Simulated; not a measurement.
Input:

Input:
```yaml
crystal:
  periodic: [false, false, false]
  atoms:
    - {symbol: C, position_ang: [0.00340141, -0.00638779, -1.24205632]}
    - {symbol: Si, position_ang: [-0.00173623, 0.00326060, 0.63399891]}
    - {symbol: H, position_ang: [0.01183572, -1.02821844, -1.62563804]}
    - {symbol: H, position_ang: [-0.88242631, 0.49513333, -1.63592148]}
    - {symbol: H, position_ang: [0.88398944, 0.50792232, -1.63114986]}
    - {symbol: H, position_ang: [-0.01319887, 1.39426270, 1.14918674]}
    - {symbol: H, position_ang: [-1.20047879, -0.69691575, 1.15669009]}
    - {symbol: H, position_ang: [1.20417751, -0.67950585, 1.16318579]}
basis:
  gaussian:
    orbitals: def2-TZVPD
hamiltonian:
  xc: {name: B2GP-PLYP}
magnetization: {spin_polarized: false}
correlation: {electrons: outside_noble_gas}
```

**Question.** What final total energy does it print?

**Answer.** -331.00790 Eh (B2GP-PLYP/def2-TZVPD). The basis has 134 functions.
